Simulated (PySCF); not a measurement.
**H2P (SMILES [PH2]) at RPA/6-31G(d) (spherical functions)**

What is the vertical ionisation energy of H2P at RPA/6-31G* (spherical functions)? The job is set up through a Python script.

The results are computed with PySCF 2.14.0.

**1. The structure to begin with**

The species is H2P (3 atoms), typed as a doublet with charge 0. As SMILES, `[PH2]`. Geometry: relaxed at PBE0-D4/def2-TZVP.

Bond lengths: P1–H2 1.424 Å, P1–H3 1.424 Å. Angles: H2–P1–H3 91.5°.

**2. The energy at RPA/6-31G(d) (spherical functions)**

input.xyz

```xyz
3
H2P
P      0.525730    -0.309370     0.258210
H      0.114640     1.051490     0.176750
H     -0.640370    -0.742120    -0.434970
```

run.py

```python
# [PH2]
from pyscf import gto
from pyscf.gw.urpa import URPA

mol = gto.M(
    atom='input.xyz',
    verbose=3,
    spin=1,
    basis='6-31g*',
    charge=0,
    max_memory=1860,
)

mf = mol.UHF()
mf.conv_tol = 1e-10
mf.kernel()
if not mf.converged:
    mf = mf.newton().run(mf.mo_coeff, mf.mo_occ)

rpa = URPA(mf, frozen=5)
rpa.kernel()
e_exx = mf.e_tot
etot = e_exx + rpa.e_corr
print('Final energy', etot)
```

Launch:

```bash
OMP_NUM_THREADS=1 python run.py
```

Standard output:

```text
converged SCF energy = -341.847953940515  <S^2> = 0.76270131  2S+1 = 2.0126612
E(URPA) = -341.973470368767  E_corr = -0.117119081235302  E_hf = -341.856351287532
Final energy -341.9650730217505
```

Wall time 1 s (1 thread of Arm Neoverse V1, shared host); peak memory 0.12 GiB.

**3. The singlet cation, same level**

run.py

```python
from pyscf import gto, scf
from pyscf.gw.rpa import RPA

mol = gto.M(
    atom=[
    ('P', (0.525730, -0.309370, 0.258210)),
    ('H', (0.114640, 1.051490, 0.176750)),
    ('H', (-0.640370, -0.742120, -0.434970)),
],
    basis='6-31g*',
    spin=0,
    charge=1,
    verbose=4,
    max_memory=1860,
)

myscf = scf.RHF(mol)
myscf.conv_tol = 1e-10
myscf.kernel()
if not myscf.converged:
    myscf = myscf.newton().run(myscf.mo_coeff, myscf.mo_occ)

rpa = RPA(myscf, frozen=5)
rpa.kernel()
e_exx = myscf.e_tot
e_final = e_exx + rpa.e_corr
print(f'total energy: {e_final:.8f} hartree')
```

Launch:

```bash
OMP_NUM_THREADS=1 python run.py
```

Standard output:

```text
PySCF version 2.14.0

[INPUT] num. atoms = 3
[INPUT] num. electrons = 16
[INPUT] charge = 1
[INPUT] spin (= nelec alpha-beta = 2S) = 0
[INPUT] symmetry False subgroup None
[INPUT] Mole.unit = angstrom
[INPUT] Symbol           X                Y                Z      unit          X                Y                Z       unit  Magmom
[INPUT]  1 P      0.525730000000  -0.309370000000   0.258210000000 AA    0.993485715468  -0.584624571157   0.487946182624 Bohr   0.0
[INPUT]  2 H      0.114640000000   1.051490000000   0.176750000000 AA    0.216638202920   1.987028122719   0.334009092517 Bohr   0.0
[INPUT]  3 H     -0.640370000000  -0.742120000000  -0.434970000000 AA   -1.210123918388  -1.402403551562  -0.821974172402 Bohr   0.0

nuclear repulsion = 11.4083856879067
number of shells = 12
number of NR pGTOs = 59
number of NR cGTOs = 22
basis = 6-31g*
ecp = {}

******** <class 'pyscf.scf.hf.RHF'> ********
method = RHF
initial guess = minao
damping factor = 0
level_shift factor = 0
DIIS = <class 'pyscf.scf.diis.CDIIS'>
diis_start_cycle = 1
diis_space = 8
diis_damp = 0
SCF conv_tol = 1e-10
SCF conv_tol_grad = None
SCF max_cycles = 50
direct_scf = True
direct_scf_tol = 1e-13
Set gradient conv threshold to 1e-05
Initial guess from minao.
init E= -341.538294403223
  HOMO = -0.32478602595197  LUMO = -0.180666152323374  gap/eV = 3.92170
cycle= 1 E= -341.460205973752  delta_E= 0.0781  |g|= 0.307  |ddm|= 1.44
  HOMO = -0.774634340292536  LUMO = -0.373841483100356  gap/eV = 10.90613
cycle= 2 E= -341.503582841695  delta_E= -0.0434  |g|= 0.0479  |ddm|= 0.623
  HOMO = -0.728317034135309  LUMO = -0.313980472836399  gap/eV = 11.27467
cycle= 3 E= -341.50441104506  delta_E= -0.000828  |g|= 0.0107  |ddm|= 0.0612
  HOMO = -0.729287087827567  LUMO = -0.314037480269161  gap/eV = 11.29952
cycle= 4 E= -341.504487911166  delta_E= -7.69e-05  |g|= 0.0022  |ddm|= 0.0234
  HOMO = -0.729583459317356  LUMO = -0.314316183677246  gap/eV = 11.30000
cycle= 5 E= -341.504491696119  delta_E= -3.78e-06  |g|= 0.000284  |ddm|= 0.00604
  HOMO = -0.729651409430722  LUMO = -0.314348890339333  gap/eV = 11.30096
cycle= 6 E= -341.504491763289  delta_E= -6.72e-08  |g|= 4.95e-05  |ddm|= 0.000756
  HOMO = -0.729646554916867  LUMO = -0.314344112722854  gap/eV = 11.30096
cycle= 7 E= -341.504491765324  delta_E= -2.04e-09  |g|= 5.44e-06  |ddm|= 0.000147
  HOMO = -0.729646970056708  LUMO = -0.314344437642206  gap/eV = 11.30096
cycle= 8 E= -341.504491765349  delta_E= -2.49e-11  |g|= 7.8e-07  |ddm|= 1.94e-05
  HOMO = -0.729646885480236  LUMO = -0.314344339032348  gap/eV = 11.30096
Extra cycle  E= -341.504491765349  delta_E= -3.98e-13  |g|= 2.66e-07  |ddm|= 2.22e-06
converged SCF energy = -341.504491765349
Default auxbasis cc-pvdz-ri is used for H 6-31g*
Default auxbasis cc-pvdz-ri is used for P 6-31g*

******** <class 'pyscf.gw.rpa.RPA'> ********
method = RPA
nocc = 3  nmo = 17
frozen orbitals = 5
mem_avail = 1736.12  mem_blk = 0.00  auxlen = 104

******** <class 'pyscf.df.df.DF'> ********
auxbasis = auxmol.basis = {'H': 'cc-pvdz-ri', 'P': 'cc-pvdz-ri'}
Lowest orbital energy difference:  4.1530e-01
E(RPA) = -341.625167724169  E_corr = -0.112185203818679  E_hf = -341.51298252035
total energy: -341.61667697 hartree
```

Wall time 0.82 s (1 thread of Arm Neoverse V1, shared host); peak memory 0.12 GiB.

**4. Outcome**

At RPA/6-31G* (spherical functions), 5 core orbitals frozen:

| quantity | value |
| --- | --- |
| doublet H2P: total energy | -341.96507 Eh |
| doublet H2P: dipole moment (Hartree–Fock density) | 0.80 D |
| doublet H2P: HOMO energy (Hartree–Fock orbitals) (highest over α and β) | -10.21 eV |
| doublet H2P: LUMO energy (Hartree–Fock orbitals) (lowest over α and β) | 1.10 eV |
| doublet H2P: RPA correlation energy (valence) | -117.1 mEh |
| doublet H2P: ⟨S²⟩ | 0.763 |
| singlet cation: total energy | -341.61668 Eh |
| singlet cation: HOMO energy (Hartree–Fock orbitals) | -19.85 eV |
| singlet cation: LUMO energy (Hartree–Fock orbitals) | -8.55 eV |
| singlet cation: HOMO–LUMO gap (Hartree–Fock orbitals) | 11.30 eV |
| singlet cation: RPA correlation energy (valence) | -112.2 mEh |
| vertical ionisation energy (to the singlet cation) | 9.480 eV |

In words: Removing an electron at fixed nuclei costs 9.48 eV (219 kcal/mol). Mulliken charges (doublet H2P) of the mean-field density run from -0.04 on H2 to +0.08 on P1. Mulliken charges (singlet cation) of the mean-field density run from +0.09 on H2 to +0.83 on P1.
